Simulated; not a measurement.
**A barrier at the coupled-cluster level**

Start structure (CH5FN2O, closed shell), relaxed at PBE0-D4/def2-TZVP:

```xyz
10
angstrom
H 1.2039 -1.0531 0.3254
N 1.0151 -0.1707 -0.1305
C -0.2732 0.2430 -0.0911
N -0.5228 1.5060 -0.5302
O -1.1875 -0.4739 0.3209
H -0.6112 -1.7671 0.9011
F -0.0144 -2.4728 1.1956
H 1.7617 0.4965 -0.1965
H 0.1238 1.9604 -1.1498
H -1.4955 1.7315 -0.6449
```

The step: CH₄N₂O ([NH2][C]([NH2])[O]) + HF → CH₄N₂O ([NH][C]([NH2])[OH]) + HF; bonds formed: H1–F7, O5–H6; bonds broken: H1–N2, H6–F7. Computed with an electronic-structure code (basis: def2-TZVPP and def2-QZVPP); correlated methods freeze the cores. Extrapolation: Hartree–Fock as exp(−7.88 √X), correlation as X^−2.97. Energies below are by CCSD(T) at an estimated basis limit (MP2 extrapolated from triple and quadruple zeta, plus CCSD(T) − MP2 in triple zeta).

Task: What are the electronic barrier and the energy of the step, from the start structure to the end structure? (An estimate is asked for; the value comes from the calculation.)

Result: By the calculation: Barrier 62.9 kJ/mol; step energy 52.2 kJ/mol (uphill); reverse barrier, their difference, 10.7 kJ/mol. Barrier and step energy count from the start structure, the reverse barrier from the end structure.

The saddle point: One imaginary mode of 622i cm⁻¹.
| pair | start (Å) | saddle (Å) | end (Å) |
| --- | --- | --- | --- |
| H1–F7 | 2.06 | 1.17 | 1.02 |
| O5–H6 | 1.53 | 1.03 | 0.99 |
| H1–N2 | 1.01 | 1.24 | 1.46 |
| H6–F7 | 0.97 | 1.47 | 1.72 |

Zero-point energy (harmonic, PBE0-D4): ZPE is 202.4 kJ/mol at the start and 192.2 kJ/mol at the saddle, so the barrier goes from 62.9 to 52.8 kJ/mol.

First-order rate constant out of the start structure at 298 K by transition-state theory, with harmonic vibrational free energies alone and no tunnelling: ΔA‡ = 55.2 kJ/mol, so k = (kB T/h) exp(−ΔA‡/kB T) ≈ 10^3 s⁻¹ (an order of magnitude at best: rotation, the number of equivalent paths and anharmonicity are left out).

No T1 diagnostic of these runs exceeds 0.014.

Labels in which every atom is bracketed show which atoms are joined, not bond orders.

For scale, one of the runs: CCSD(T)/def2-TZVPP, 225 basis functions (an equivalent command: `dft run in.yaml --threads 4`). The run took 2.2 min on 4 CPU threads (shared host), with 4.1 GiB of host memory at its peak.
